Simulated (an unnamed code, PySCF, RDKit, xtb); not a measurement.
**Which structure has the formula C2H6O2?**

Given the formula C2H6O2 and nothing else, which arrangement of the atoms is the most stable in the gas at 400 K, and what are its properties?

Plan: many cheap relaxations first (GFN2-xTB), then density-functional screening, relaxation at B3LYP-D3(BJ)/def2-SVP, vibrations and a final energy. The numbers are computed, not measured.

5 further runs of the same task are left out: 5 set aside as unsound or not needed.

**1. Possible bonding patterns**

A program enumerates the bonding patterns with one Lewis structure each (two rings at most, one unusual centre or charged pair), with their diastereomers. O–O, O–halogen and N–halogen bonds and N–N–N chains are not drawn. That gives 3 candidates.

| label | SMILES | spin |
| --- | --- | --- |
| c443 | CC(O)O | singlet |
| c655 | OCCO | singlet |
| c966 | COCO | singlet |

Candidates are built by distance geometry, with a force field where one applies, in up to four conformers (letters a to d). 1 start with atoms placed at random is added, to find patterns that the rules miss.

**Question.** With final energies at CCSD(T)/def2-TZVP, which structure will this search put lowest in free energy, and by what margin?

| quantity | value |
| --- | --- |
| lowest structure found | CC(O)O, singlet, C1 |
| next finalist | OCCO, singlet, 11.9 kcal/mol higher in G |
| share at equilibrium, among the finalists | 100.0 % |
| harmonic wavenumbers, lowest and highest (B3LYP-D3(BJ)/def2-SVP) | 253 and 3804 cm⁻¹ |
| rotational constants, same geometry | 0.3107, 0.2892, 0.1705 cm⁻¹ |
| dipole moment (PBE0/def2-TZVPD) | 0.20 D |
| HOMO energy (PBE0/def2-TZVPD) | -8.21 eV |
| LUMO energy (PBE0/def2-TZVPD) | 0.14 eV |
| HOMO–LUMO gap (PBE0/def2-TZVPD) | 8.35 eV |
| lowest excitation (TD-B3LYP/def2-SVPD) | 7.11 eV (f = 0.033) |
| strongest of the states computed, same level | 8.66 eV (f = 0.037) |
| lowest triplet excitation, same level, Tamm-Dancoff | 6.86 eV |
| vertical ionisation energy | 10.60 eV |
| vertical electron affinity | -1.06 eV (unbound: the value depends on the basis) |
| vertical triplet less singlet | +6.94 eV |

The lowest structure found is `CC(O)O`. Among the finalists first place is clear (11.9 kcal/mol); structures outside the list aren't covered. GFN2-xTB, HF/STO-3G, r2SCAN-D4/def2-SVP, B3LYP-D3(BJ)/def2-SVP, HF/def2-TZVP and MP2/def2-TZVP already put its bonding pattern lowest among the structures in one piece. The search is not exhaustive (a finite list of starts, one conformer a finalist), so a lower isomer can't be ruled out. Patterns outside the rules of the enumeration were met only by chance.

Hardware: 45 of the runs behind this (inputs of 10 atoms) on 2 threads of AMD EPYC 9R45 (Zen 5). One program was a development build of the unnamed code.
